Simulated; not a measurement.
Molecular dynamics of H₄OSi

Input:

```yaml
crystal:
  periodic: [false, false, false]
  atoms:
    - { symbol: Si, position_ang: [0.16246, 0.039757, -0.3367] }
    - { symbol: O, position_ang: [0.681952, 0.204402, 1.527129] }
    - { symbol: H, position_ang: [0.584772, -0.661383, 1.957582] }
    - { symbol: H, position_ang: [1.512643, 0.004767, 0.535485] }
    - { symbol: H, position_ang: [-0.712275, 1.24951, -0.540271] }
    - { symbol: H, position_ang: [-0.80905, -1.118453, -0.324623] }
basis:
  gaussian: { orbitals: cc-pVDZ }
hamiltonian:
  xc: pbe0
md:
  timestep: 0.5
  n_steps: 200
  ensemble: nve
  temperature: 300.0
  initial_velocities: maxwell_boltzmann
  seed: 3889
```

Run as:

```bash
$ dft run input.yaml --threads 1 --pin off --max-ram 2048MiB --backend cpu --events-out ev --progress --plain --runs-dir out
```

It starts at the highest image of a converged band. Of that band: Beside the main top the profile has a ripple of under 15 meV (maxima at images 1, 4), which may be a very shallow well or noise. Neighbouring images differ by up to 2.0 eV, so the band resolves the path poorly. A vibrational analysis at the climbing image gives one clearly imaginary mode, 1464i cm⁻¹: a first-order saddle point.

Output, in part (one step line in 3, the closing report, with atoms numbered from 0):

```
md step     0: t =     0.00 fs  T =   300.0 K  F+E_penalty+E_count = -9981.62295832 eV  E_kin = 0.155112 eV  conserved = -9981.46784632 eV  (23 SCF iters)
md step     3: t =     1.50 fs  T =   274.4 K  F+E_penalty+E_count = -9981.60943101 eV  E_kin = 0.141881 eV  conserved = -9981.46755016 eV  (23 SCF iters)
md step     6: t =     3.00 fs  T =   253.6 K  F+E_penalty+E_count = -9981.59858557 eV  E_kin = 0.131144 eV  conserved = -9981.46744205 eV  (23 SCF iters)
md step     9: t =     4.50 fs  T =   276.1 K  F+E_penalty+E_count = -9981.61008330 eV  E_kin = 0.142749 eV  conserved = -9981.46733384 eV  (22 SCF iters)
md step    12: t =     6.00 fs  T =   381.1 K  F+E_penalty+E_count = -9981.66406884 eV  E_kin = 0.197051 eV  conserved = -9981.46701833 eV  (23 SCF iters)
md step    15: t =     7.50 fs  T =   648.6 K  F+E_penalty+E_count = -9981.80227300 eV  E_kin = 0.335355 eV  conserved = -9981.46691774 eV  (23 SCF iters)
md step    18: t =     9.00 fs  T =  1126.4 K  F+E_penalty+E_count = -9982.04908056 eV  E_kin = 0.582372 eV  conserved = -9981.46670856 eV  (23 SCF iters)
md step    21: t =    10.50 fs  T =  1897.3 K  F+E_penalty+E_count = -9982.44749957 eV  E_kin = 0.981003 eV  conserved = -9981.46649622 eV  (23 SCF iters)
md step    24: t =    12.00 fs  T =  3023.4 K  F+E_penalty+E_count = -9983.03104848 eV  E_kin = 1.563205 eV  conserved = -9981.46784311 eV  (22 SCF iters)
md step    27: t =    13.50 fs  T =  4234.5 K  F+E_penalty+E_count = -9983.65947340 eV  E_kin = 2.189415 eV  conserved = -9981.47005844 eV  (21 SCF iters)
md step    30: t =    15.00 fs  T =  5070.3 K  F+E_penalty+E_count = -9984.09279985 eV  E_kin = 2.621570 eV  conserved = -9981.47123005 eV  (22 SCF iters)
md step    33: t =    16.50 fs  T =  5287.6 K  F+E_penalty+E_count = -9984.20494566 eV  E_kin = 2.733917 eV  conserved = -9981.47102878 eV  (22 SCF iters)
md step    36: t =    18.00 fs  T =  4946.7 K  F+E_penalty+E_count = -9984.02762668 eV  E_kin = 2.557619 eV  conserved = -9981.47000806 eV  (22 SCF iters)
md step    39: t =    19.50 fs  T =  4293.0 K  F+E_penalty+E_count = -9983.68862213 eV  E_kin = 2.219655 eV  conserved = -9981.46896664 eV  (21 SCF iters)
md step    42: t =    21.00 fs  T =  3566.1 K  F+E_penalty+E_count = -9983.31249257 eV  E_kin = 1.843831 eV  conserved = -9981.46866136 eV  (26 SCF iters)
md step    45: t =    22.50 fs  T =  2853.9 K  F+E_penalty+E_count = -9982.94399277 eV  E_kin = 1.475558 eV  conserved = -9981.46843461 eV  (26 SCF iters)
md step    48: t =    24.00 fs  T =  2213.5 K  F+E_penalty+E_count = -9982.61260770 eV  E_kin = 1.144456 eV  conserved = -9981.46815188 eV  (26 SCF iters)
md step    51: t =    25.50 fs  T =  1725.8 K  F+E_penalty+E_count = -9982.36004000 eV  E_kin = 0.892307 eV  conserved = -9981.46773312 eV  (25 SCF iters)
md step    54: t =    27.00 fs  T =  1518.3 K  F+E_penalty+E_count = -9982.25214756 eV  E_kin = 0.785022 eV  conserved = -9981.46712572 eV  (26 SCF iters)
md step    57: t =    28.50 fs  T =  1721.0 K  F+E_penalty+E_count = -9982.35809907 eV  E_kin = 0.889842 eV  conserved = -9981.46825730 eV  (25 SCF iters)
md step    60: t =    30.00 fs  T =  2084.4 K  F+E_penalty+E_count = -9982.54818914 eV  E_kin = 1.077742 eV  conserved = -9981.47044697 eV  (25 SCF iters)
md step    63: t =    31.50 fs  T =  2242.0 K  F+E_penalty+E_count = -9982.62798184 eV  E_kin = 1.159197 eV  conserved = -9981.46878530 eV  (21 SCF iters)
md step    66: t =    33.00 fs  T =  2617.6 K  F+E_penalty+E_count = -9982.82102306 eV  E_kin = 1.353397 eV  conserved = -9981.46762626 eV  (22 SCF iters)
md step    69: t =    34.50 fs  T =  3367.6 K  F+E_penalty+E_count = -9983.21293698 eV  E_kin = 1.741190 eV  conserved = -9981.47174669 eV  (22 SCF iters)
md step    72: t =    36.00 fs  T =  3647.6 K  F+E_penalty+E_count = -9983.35728897 eV  E_kin = 1.885940 eV  conserved = -9981.47134909 eV  (26 SCF iters)
md step    75: t =    37.50 fs  T =  3397.5 K  F+E_penalty+E_count = -9983.22603217 eV  E_kin = 1.756631 eV  conserved = -9981.46940146 eV  (22 SCF iters)
md step    78: t =    39.00 fs  T =  3031.4 K  F+E_penalty+E_count = -9983.03618156 eV  E_kin = 1.567355 eV  conserved = -9981.46882654 eV  (22 SCF iters)
md step    81: t =    40.50 fs  T =  2710.2 K  F+E_penalty+E_count = -9982.87054339 eV  E_kin = 1.401298 eV  conserved = -9981.46924567 eV  (24 SCF iters)
md step    84: t =    42.00 fs  T =  2414.6 K  F+E_penalty+E_count = -9982.71680482 eV  E_kin = 1.248436 eV  conserved = -9981.46836887 eV  (22 SCF iters)
md step    87: t =    43.50 fs  T =  2462.3 K  F+E_penalty+E_count = -9982.73892108 eV  E_kin = 1.273125 eV  conserved = -9981.46579564 eV  (22 SCF iters)
md step    90: t =    45.00 fs  T =  3367.2 K  F+E_penalty+E_count = -9983.20940912 eV  E_kin = 1.740979 eV  conserved = -9981.46843056 eV  (22 SCF iters)
md step    93: t =    46.50 fs  T =  4499.1 K  F+E_penalty+E_count = -9983.79964585 eV  E_kin = 2.326190 eV  conserved = -9981.47345537 eV  (22 SCF iters)
md step    96: t =    48.00 fs  T =  4637.6 K  F+E_penalty+E_count = -9983.87324473 eV  E_kin = 2.397822 eV  conserved = -9981.47542270 eV  (22 SCF iters)
md step    99: t =    49.50 fs  T =  3479.3 K  F+E_penalty+E_count = -9983.26806552 eV  E_kin = 1.798947 eV  conserved = -9981.46911823 eV  (22 SCF iters)
md step   102: t =    51.00 fs  T =  2624.9 K  F+E_penalty+E_count = -9982.82170012 eV  E_kin = 1.357186 eV  conserved = -9981.46451449 eV  (22 SCF iters)
md step   105: t =    52.50 fs  T =  3023.2 K  F+E_penalty+E_count = -9983.03418274 eV  E_kin = 1.563115 eV  conserved = -9981.47106781 eV  (22 SCF iters)
md step   108: t =    54.00 fs  T =  3341.5 K  F+E_penalty+E_count = -9983.19857007 eV  E_kin = 1.727711 eV  conserved = -9981.47085946 eV  (21 SCF iters)
md step   111: t =    55.50 fs  T =  3255.7 K  F+E_penalty+E_count = -9983.15320312 eV  E_kin = 1.683352 eV  conserved = -9981.46985099 eV  (21 SCF iters)
md step   114: t =    57.00 fs  T =  2925.9 K  F+E_penalty+E_count = -9982.98276954 eV  E_kin = 1.512817 eV  conserved = -9981.46995282 eV  (22 SCF iters)
md step   117: t =    58.50 fs  T =  2385.6 K  F+E_penalty+E_count = -9982.70209667 eV  E_kin = 1.233428 eV  conserved = -9981.46866893 eV  (23 SCF iters)
md step   120: t =    60.00 fs  T =  1993.4 K  F+E_penalty+E_count = -9982.49683560 eV  E_kin = 1.030658 eV  conserved = -9981.46617740 eV  (22 SCF iters)
md step   123: t =    61.50 fs  T =  2281.0 K  F+E_penalty+E_count = -9982.64660254 eV  E_kin = 1.179384 eV  conserved = -9981.46721839 eV  (22 SCF iters)
md step   126: t =    63.00 fs  T =  3003.7 K  F+E_penalty+E_count = -9983.02340376 eV  E_kin = 1.553032 eV  conserved = -9981.47037163 eV  (22 SCF iters)
md step   129: t =    64.50 fs  T =  3396.7 K  F+E_penalty+E_count = -9983.22800321 eV  E_kin = 1.756206 eV  conserved = -9981.47179748 eV  (22 SCF iters)
md step   132: t =    66.00 fs  T =  3137.9 K  F+E_penalty+E_count = -9983.09192275 eV  E_kin = 1.622397 eV  conserved = -9981.46952546 eV  (21 SCF iters)
md step   135: t =    67.50 fs  T =  2805.8 K  F+E_penalty+E_count = -9982.91697615 eV  E_kin = 1.450719 eV  conserved = -9981.46625730 eV  (21 SCF iters)
md step   138: t =    69.00 fs  T =  3114.0 K  F+E_penalty+E_count = -9983.07783174 eV  E_kin = 1.610068 eV  conserved = -9981.46776420 eV  (21 SCF iters)
md step   141: t =    70.50 fs  T =  3783.3 K  F+E_penalty+E_count = -9983.42551116 eV  E_kin = 1.956097 eV  conserved = -9981.46941406 eV  (21 SCF iters)
md step   144: t =    72.00 fs  T =  4354.9 K  F+E_penalty+E_count = -9983.72145662 eV  E_kin = 2.251641 eV  conserved = -9981.46981516 eV  (21 SCF iters)
md step   147: t =    73.50 fs  T =  4662.5 K  F+E_penalty+E_count = -9983.88085428 eV  E_kin = 2.410702 eV  conserved = -9981.47015273 eV  (21 SCF iters)
md step   150: t =    75.00 fs  T =  4641.1 K  F+E_penalty+E_count = -9983.86920796 eV  E_kin = 2.399652 eV  conserved = -9981.46955590 eV  (22 SCF iters)
md step   153: t =    76.50 fs  T =  4420.8 K  F+E_penalty+E_count = -9983.75470711 eV  E_kin = 2.285749 eV  conserved = -9981.46895771 eV  (21 SCF iters)
md step   156: t =    78.00 fs  T =  4126.1 K  F+E_penalty+E_count = -9983.60278549 eV  E_kin = 2.133360 eV  conserved = -9981.46942541 eV  (21 SCF iters)
md step   159: t =    79.50 fs  T =  3651.8 K  F+E_penalty+E_count = -9983.35830798 eV  E_kin = 1.888115 eV  conserved = -9981.47019303 eV  (21 SCF iters)
md step   162: t =    81.00 fs  T =  2844.6 K  F+E_penalty+E_count = -9982.94053293 eV  E_kin = 1.470795 eV  conserved = -9981.46973834 eV  (22 SCF iters)
md step   165: t =    82.50 fs  T =  1952.0 K  F+E_penalty+E_count = -9982.47560774 eV  E_kin = 1.009267 eV  conserved = -9981.46634042 eV  (23 SCF iters)
md step   168: t =    84.00 fs  T =  1784.8 K  F+E_penalty+E_count = -9982.38906958 eV  E_kin = 0.922838 eV  conserved = -9981.46623188 eV  (23 SCF iters)
md step   171: t =    85.50 fs  T =  2381.6 K  F+E_penalty+E_count = -9982.70072038 eV  E_kin = 1.231392 eV  conserved = -9981.46932836 eV  (23 SCF iters)
md step   174: t =    87.00 fs  T =  3015.3 K  F+E_penalty+E_count = -9983.02828531 eV  E_kin = 1.559009 eV  conserved = -9981.46927673 eV  (23 SCF iters)
md step   177: t =    88.50 fs  T =  3549.8 K  F+E_penalty+E_count = -9983.30350786 eV  E_kin = 1.835372 eV  conserved = -9981.46813593 eV  (22 SCF iters)
md step   180: t =    90.00 fs  T =  4169.6 K  F+E_penalty+E_count = -9983.62468555 eV  E_kin = 2.155848 eV  conserved = -9981.46883709 eV  (21 SCF iters)
md step   183: t =    91.50 fs  T =  4725.6 K  F+E_penalty+E_count = -9983.91366842 eV  E_kin = 2.443304 eV  conserved = -9981.47036453 eV  (22 SCF iters)
md step   186: t =    93.00 fs  T =  4904.7 K  F+E_penalty+E_count = -9984.00679884 eV  E_kin = 2.535916 eV  conserved = -9981.47088249 eV  (22 SCF iters)
md step   189: t =    94.50 fs  T =  4592.5 K  F+E_penalty+E_count = -9983.84548669 eV  E_kin = 2.374482 eV  conserved = -9981.47100427 eV  (21 SCF iters)
md step   192: t =    96.00 fs  T =  3795.1 K  F+E_penalty+E_count = -9983.43244730 eV  E_kin = 1.962242 eV  conserved = -9981.47020484 eV  (22 SCF iters)
md step   195: t =    97.50 fs  T =  2824.9 K  F+E_penalty+E_count = -9982.92727906 eV  E_kin = 1.460563 eV  conserved = -9981.46671564 eV  (22 SCF iters)
md step   198: t =    99.00 fs  T =  2490.5 K  F+E_penalty+E_count = -9982.75413692 eV  E_kin = 1.287687 eV  conserved = -9981.46645003 eV  (22 SCF iters)
md step   200: t =   100.00 fs  T =  2701.6 K  F+E_penalty+E_count = -9982.86573932 eV  E_kin = 1.396830 eV  conserved = -9981.46890960 eV  (22 SCF iters)
Total energy: -9982.86576207 eV, -366.8635501266 hartree
Atom 0 at     0.152014     0.075400    -0.209803 Å, force     0.577276    -0.083966    -2.077611 eV/Å
Atom 1 at     0.701143     0.082614     1.499158 Å, force    -2.316333     1.161634    -2.585730 eV/Å
Atom 2 at     0.002347     0.729340     1.742836 Å, force     0.619185    -0.194688     1.191077 eV/Å
Atom 3 at     1.070873    -0.740132    -0.879289 Å, force     1.849995    -1.647951    -0.426848 eV/Å
Atom 4 at     0.524769     1.183601    -1.437949 Å, force    -0.894102    -0.315665     2.319628 eV/Å
Atom 5 at    -1.035459    -0.758427    -0.889079 Å, force     0.163979     1.080635     1.579484 eV/Å
Dipole moment:    -0.327245     0.244224     0.114157 e Å
```

All steps were run. The conserved energy stayed within 1.3 meV per atom of its start (net change -0.18 meV per atom), so the integration is sound. The kinetic energy rose, since the run started high on the potential surface and went downhill. A run of 0.1 ps of so small a system gives no equilibrium averages. The orbitals stay closed-shell, which can raise the energy where a bond breaks towards radicals; this wasn't checked here.

Between its relaxed ends the band would form O2–H4 and break Si1–H4. These pairs go: O2–H4 1.31 → 2.54 Å, Si1–H4 1.61 → 1.40 Å. In the last frame they stand as before the step (other bonds may differ from the relaxed reactants and products). These pairs come and go: their bonding changes 6 times, last at 62 of 100 fs, so the outcome isn't settled. It ends as one piece, H4OSi. Pairs count as bonded within 1.25 times the sum of covalent radii (0.12 Å more for H–H).

Last frame:

```xyz
6
Properties=species:S:1:pos:R:3
Si 0.152 0.075 -0.210
O 0.701 0.083 1.499
H 0.002 0.729 1.743
H 1.071 -0.740 -0.879
H 0.525 1.184 -1.438
H -1.036 -0.758 -0.889
```

Time of the run: 76 s on 1 thread of AMD EPYC 9R45 96-Core Processor (Zen 5), with other jobs on the host, peak memory 0.11 GiB.
